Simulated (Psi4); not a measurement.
# C2H4O− (SMILES C[CH][O-]) at UTPSS/def2-TZVP, part 2 of 2

Psi4 1.11.

**3. Singlet neutral C2H4O, same level**

File run.py:

```python
import numpy as np
from ase.calculators.psi4 import Psi4
from ase import Atoms

atoms = Atoms(['C', 'C', 'O', 'H', 'H', 'H', 'H'], positions=[
    [-0.489130, 0.403130, -0.073660],
    [0.800230, -0.385170, 0.075770],
    [1.108100, -0.966800, 1.209890],
    [-1.398900, -0.219570, -0.239960],
    [-0.427090, 1.093780, -0.927220],
    [-0.671930, 0.988150, 0.831200],
    [1.078710, -0.913510, -0.876030],
])
calc = Psi4(atoms=atoms, method='tpss', basis='def2-TZVP', memory='1600MB', num_threads=1, charge=0, multiplicity=1, label='psi4-calc')
calc.psi4.set_options({'puream': True, 'e_convergence': 1e-09, 'd_convergence': 1e-08, 'scf_type': 'pk', 'dft_radial_points': 99, 'dft_spherical_points': 590})
atoms.calc = calc

forces = atoms.get_forces()
print(f'energy: {atoms.get_potential_energy():.6f} eV')
print('forces / eV A^-1')
print(np.round(forces, 5))
```

Run with:

```console
python run.py
```

psi4-calc.dat:

```text
gradient() will perform analytic gradient computation.

   => Loading Basis Set <=

    Name: DEF2-TZVP
    Role: ORBITAL
    Keyword: BASIS

         ---------------------------------------------------------
                                   SCF
                              RKS Reference
                        1 Threads,   1525 MiB Core
         ---------------------------------------------------------

  ==> Geometry <==

    Molecular point group: c1
    Full point group: C1

    Geometry (in Angstrom), charge = 0, multiplicity = 1:

       Center              X                  Y                   Z               Mass
    ------------   -----------------  -----------------  -----------------  -----------------
         C           -0.944014655435     0.727756787790    -0.486048694678    12.000000000000
         C            0.345345344565    -0.060543212210    -0.336618694678    12.000000000000
         O            0.653215344565    -0.642173212210     0.797501305322    15.994914619570
         H           -1.853784655435     0.105056787790    -0.652348694678     1.007825032230
         H           -0.881974655435     1.418406787790    -1.339608694678     1.007825032230
         H           -1.126814655435     1.312776787790     0.418811305322     1.007825032230
         H            0.623825344565    -0.588883212210    -1.288418694678     1.007825032230

  Running in c1 symmetry.

  Rotational constants: A =      1.73051  B =      0.32106  C =      0.28747 [cm^-1]
  Rotational constants: A =  51879.45557  B =   9625.13814  C =   8618.03336 [MHz]
  Nuclear repulsion =   67.269361817629758

  Charge       = 0
  Multiplicity = 1
  Electrons    = 24
  Nalpha       = 12
  Nbeta        = 12

  ==> Algorithm <==

  SCF Algorithm Type is PK.
  DIIS enabled.
  MOM disabled.
  Fractional occupation disabled.
  Guess Type is SAD.
  Energy threshold   = 1.00e-09
  Density threshold  = 1.00e-08
  Integral threshold = 1.00e-12

  ==> Primary Basis <==

  Basis Set: DEF2-TZVP
    Blend: DEF2-TZVP
    Number of shells: 49
    Number of basis functions: 117
    Number of Cartesian functions: 132
    Spherical Harmonics?: true
    Max angular momentum: 3

  ==> DFT Potential <==

   => LibXC <=

    Version 7.1.2

   => Composite Functional: TPSS <=

    TPSS Meta-GGA XC Functional

    Deriv               =              1
    GGA                 =           TRUE
    Meta                =           TRUE

    Exchange Hybrid     =          FALSE
    MP2 Hybrid          =          FALSE

   => Exchange Functionals <=

    1.0000   XC_MGGA_X_TPSS

   => Correlation Functionals <=

    1.0000   XC_MGGA_C_TPSS

   => LibXC Density Thresholds  <==

    XC_MGGA_C_TPSS:  1.00E-15
    XC_MGGA_X_TPSS:  1.00E-15

   => Molecular Quadrature <=

    Radial Scheme          =       TREUTLER
    Pruning Scheme         =           NONE
    Nuclear Scheme         =       TREUTLER

    Blocking Scheme        =         OCTREE
    BS radius alpha        =              1
    Pruning alpha          =              1
    Radial Points          =             99
    Spherical Points       =            590
    Total Points           =         390293
    Total Blocks           =           2797
    Max Points             =            256
    Max Functions          =            116
    Weights Tolerance      =       1.00E-15

  ==> Integral Setup <==

  Using in-core PK algorithm.
   Calculation information:
      Number of atoms:                   7
      Number of AO shells:              49
      Number of primitives:             84
      Number of atomic orbitals:       132
      Number of basis functions:       117

      Integral cutoff                 1.00e-12
      Number of threads:                 1

  Performing in-core PK
  Using 47658312 doubles for integral storage.
  We computed 722478 shell quartets total.
  Whereas there are 750925 unique shell quartets.

  ==> DiskJK: Disk-Based J/K Matrices <==

    J tasked:                  Yes
    K tasked:                   No
    wK tasked:                  No
    Memory [MiB]:             1029
    Schwarz Cutoff:          1E-12

  Cached 4.0% of DFT collocation blocks in 0.115 [GiB].

  Minimum eigenvalue in the overlap matrix is 6.3569581988E-04.
  Reciprocal condition number of the overlap matrix is 8.5764489996E-05.
    Using symmetric orthogonalization.

  ==> Pre-Iterations <==

  SCF Guess: Superposition of Atomic Densities via on-the-fly atomic UHF (no occupation information).

   -------------------------
    Irrep   Nso     Nmo
   -------------------------
     A        117     117
   -------------------------
    Total     117     117
   -------------------------

  ==> Iterations <==

                        Total Energy        Delta E     RMS |[F,P]|

   @RKS iter SAD:  -153.19904962986845   -1.53199e+02   0.00000e+00
   @RKS iter   1:  -153.57248802982903   -3.73438e-01   7.07137e-03 ADIIS/DIIS
   @RKS iter   2:  -153.11783448684474    4.54654e-01   1.05581e-02 ADIIS/DIIS
   @RKS iter   3:  -153.76634260302933   -6.48508e-01   4.57487e-03 ADIIS/DIIS
   @RKS iter   4:  -153.88170800864907   -1.15365e-01   1.19033e-03 ADIIS/DIIS
   @RKS iter   5:  -153.88963191150177   -7.92390e-03   1.62890e-04 ADIIS/DIIS
   @RKS iter   6:  -153.88980651492605   -1.74603e-04   5.47848e-05 DIIS
   @RKS iter   7:  -153.88982269841850   -1.61835e-05   1.99338e-05 DIIS
   @RKS iter   8:  -153.88982535314449   -2.65473e-06   3.05671e-06 DIIS
   @RKS iter   9:  -153.88982541927433   -6.61298e-08   4.09094e-07 DIIS
   @RKS iter  10:  -153.88982542041450   -1.14017e-09   9.57641e-08 DIIS
   @RKS iter  11:  -153.88982542047782   -6.33236e-11   1.44404e-08 DIIS
   @RKS iter  12:  -153.88982542047947   -1.64846e-12   4.28735e-09 DIIS
  Energy and wave function converged.

  ==> Post-Iterations <==

   Electrons on quadrature grid:
      Ntotal   =   24.0000001648 ; deviation = 1.648e-07

    Orbital Energies [Eh]
    ---------------------

    Doubly Occupied:

       1A    -18.894380     2A    -10.092724     3A    -10.009655
       4A     -0.936916     5A     -0.703118     6A     -0.545804
       7A     -0.430108     8A     -0.402965     9A     -0.385041
      10A     -0.355483    11A     -0.314230    12A     -0.222259

    Virtual:

      13A     -0.109942    14A      0.031810    15A      0.062171
      16A      0.086131    17A      0.096544    18A      0.121073
      19A      0.143997    20A      0.198859    21A      0.202525
      22A      0.230698    23A      0.257909    24A      0.283636
      25A      0.341958    26A      0.364041    27A      0.371399
      28A      0.393789    29A      0.401040    30A      0.428128
      31A      0.450915    32A      0.501234    33A      0.530583
      34A      0.567922    35A      0.630213    36A      0.685428
      37A      0.748057    38A      0.770984    39A      0.835420
      40A      0.883908    41A      0.953109    42A      1.008971
      43A      1.023048    44A      1.061169    45A      1.127370
      46A      1.333755    47A      1.393194    48A      1.446173
      49A      1.465311    50A      1.480426    51A      1.490243
      52A      1.505014    53A      1.537463    54A      1.601139
      55A      1.689912    56A      1.723982    57A      1.794100
      58A      1.840257    59A      1.891690    60A      1.927904
      61A      2.004880    62A      2.047839    63A      2.095250
      64A      2.206229    65A      2.276860    66A      2.288690
      67A      2.339303    68A      2.377165    69A      2.480204
      70A      2.504945    71A      2.510565    72A      2.559771
      73A      2.629189    74A      2.661741    75A      2.722011
      76A      2.762984    77A      2.847867    78A      2.892991
      79A      2.906287    80A      2.960895    81A      2.982225
      82A      3.037365    83A      3.056955    84A      3.115677
      85A      3.134088    86A      3.200020    87A      3.274288
      88A      3.334466    89A      3.437046    90A      3.458930
      91A      3.577007    92A      3.676124    93A      3.734542
      94A      3.820486    95A      3.886799    96A      3.941962
      97A      4.167747    98A      4.330430    99A      4.347376
     100A      4.411631   101A      4.491826   102A      4.683441
     103A      5.161148   104A      5.167559   105A      5.419824
     106A      5.455098   107A      5.845288   108A      6.011278
     109A      6.044861   110A      6.287012   111A      6.297435
     112A      6.722642   113A      6.819589   114A      6.900039
     115A     22.152217   116A     22.314333   117A     43.480343

    Final Occupation by Irrep:
              A
    DOCC [    12 ]
    NA   [    12 ]
    NB   [    12 ]

  @RKS Final Energy:  -153.88982542047947

   => Energetics <=

    Nuclear Repulsion Energy =             67.2693618176297576
    One-Electron Energy =                -341.4407689246039581
    Two-Electron Energy =                 141.1259753049729966
    DFT Exchange-Correlation Energy =     -20.8443936184782821
    Empirical Dispersion Energy =           0.0000000000000000
    VV10 Nonlocal Energy =                  0.0000000000000000
    Total Energy =                       -153.8898254204794682

Computation Completed

Properties will be evaluated at   0.000000,   0.000000,   0.000000 [a0]

Properties computed using the SCF density matrix

 Multipole Moments:

 ------------------------------------------------------------------------------------
     Multipole            Electronic (a.u.)      Nuclear  (a.u.)        Total (a.u.)
 ------------------------------------------------------------------------------------

 L = 1.  Multiply by 2.5417464519 to convert [e a0] to [Debye]
 Dipole X            :          2.4743147           -3.0330893           -0.5587746
 Dipole Y            :         -1.6155629            2.1037431            0.4881802
 Dipole Z            :          1.7816615           -2.6787977           -0.8971361
 Magnitude           :                                                    1.1642174

 ------------------------------------------------------------------------------------

	total time  =         41 seconds =       0.68 minutes

         ------------------------------------------------------------
                                   SCF GRAD
         ------------------------------------------------------------

  ==> Geometry <==

    Molecular point group: c1
    Full point group: C1

    Geometry (in Angstrom), charge = 0, multiplicity = 1:

       Center              X                  Y                   Z               Mass
    ------------   -----------------  -----------------  -----------------  -----------------
         C           -0.944014655435     0.727756787790    -0.486048694678    12.000000000000
         C            0.345345344565    -0.060543212210    -0.336618694678    12.000000000000
         O            0.653215344565    -0.642173212210     0.797501305322    15.994914619570
         H           -1.853784655435     0.105056787790    -0.652348694678     1.007825032230
         H           -0.881974655435     1.418406787790    -1.339608694678     1.007825032230
         H           -1.126814655435     1.312776787790     0.418811305322     1.007825032230
         H            0.623825344565    -0.588883212210    -1.288418694678     1.007825032230

  Nuclear repulsion =   67.269361817629758

  ==> Basis Set <==

  Basis Set: DEF2-TZVP
    Blend: DEF2-TZVP
    Number of shells: 49
    Number of basis functions: 117
    Number of Cartesian functions: 132
    Spherical Harmonics?: true
    Max angular momentum: 3

  ==> DirectJKGrad: Integral-Direct SCF Gradients <==

    Gradient:                    1
    J tasked:                  Yes
    K tasked:                   No
    wK tasked:                  No
    Integrals threads:           1
    Schwarz Cutoff:          1E-12

  ==> DFT Potential <==

   => LibXC <=

    Version 7.1.2

   => Composite Functional: TPSS <=

    TPSS Meta-GGA XC Functional

    Deriv               =              1
    GGA                 =           TRUE
    Meta                =           TRUE

    Exchange Hybrid     =          FALSE
    MP2 Hybrid          =          FALSE

   => Exchange Functionals <=

    1.0000   XC_MGGA_X_TPSS

   => Correlation Functionals <=

    1.0000   XC_MGGA_C_TPSS

   => LibXC Density Thresholds  <==

    XC_MGGA_C_TPSS:  1.00E-15
    XC_MGGA_X_TPSS:  1.00E-15

   => Molecular Quadrature <=

    Radial Scheme          =       TREUTLER
    Pruning Scheme         =           NONE
    Nuclear Scheme         =       TREUTLER

    Blocking Scheme        =         OCTREE
    BS radius alpha        =              1
    Pruning alpha          =              1
    Radial Points          =             99
    Spherical Points       =            590
    Total Points           =         390293
    Total Blocks           =           2797
    Max Points             =            256
    Max Functions          =            116
    Weights Tolerance      =       1.00E-15

  -Total Gradient:
     Atom            X                  Y                   Z
    ------   -----------------  -----------------  -----------------
       1       -0.006980384726    -0.021967483072    -0.004140168487
       2        0.029745038643     0.090176548237    -0.071102898606
       3        0.009571210379    -0.058244550999     0.085848432439
       4       -0.015914108559     0.003725931250    -0.001043778125
       5        0.000238833814     0.001135219020    -0.000621932604
       6        0.001142167900    -0.000540600485    -0.001234093421
       7       -0.017806404650    -0.014279531188    -0.007703510617

	total time  =         10 seconds =       0.17 minutes
```

Standard output:

```text
energy: -4187.555445 eV
forces / eV A^-1
[[ 0.35895  1.12961  0.2129 ]
 [-1.52955 -4.63706  3.65626]
 [-0.49217  2.99506 -4.4145 ]
 [ 0.81834 -0.1916   0.05367]
 [-0.01228 -0.05838  0.03198]
 [-0.05873  0.0278   0.06346]
 [ 0.91564  0.73428  0.39613]]
```

Run time: 52 s. Hardware: 1 thread of Intel Xeon 6975P-C (Granite Rapids), shared host; peak memory 0.73 GiB.

**4. Outcome**

This closing draws on all 2 parts.

At UTPSS/def2-TZVP:

| quantity | value |
| --- | --- |
| doublet C2H4O−: total energy | -153.87295 Eh |
| doublet C2H4O−: HOMO energy (highest over α and β) | 3.84 eV |
| doublet C2H4O−: LUMO energy (lowest over α and β) | 5.41 eV |
| doublet C2H4O−: ⟨S²⟩ | 0.754 |
| doublet C2H4O−: largest force on an atom | 0.536 eV/Å |
| singlet neutral C2H4O: total energy | -153.88983 Eh |
| singlet neutral C2H4O: dipole moment | 2.96 D |
| singlet neutral C2H4O: HOMO energy | -6.05 eV |
| singlet neutral C2H4O: LUMO energy | -2.99 eV |
| singlet neutral C2H4O: HOMO–LUMO gap | 3.06 eV |
| singlet neutral C2H4O: largest force on an atom | 6.100 eV/Å |
| vertical detachment energy (to the singlet neutral) | -0.459 eV |

**Reading.** The species is unbound against losing an electron at this level, by 0.46 eV (−44.3 kJ/mol); missing correlation or diffuse functions can give that sign where the real anion is bound. The largest force (doublet C2H4O−) is 0.54 eV/Å: the shape isn't a stationary point for this species at this level. Only the singlet of the ionised species was computed; a triplet could lie lower. The HOMO (doublet C2H4O−) lies at positive energy, 3.84 eV, as semi-local functionals often give for anions; only total energies tell whether the electron is bound.
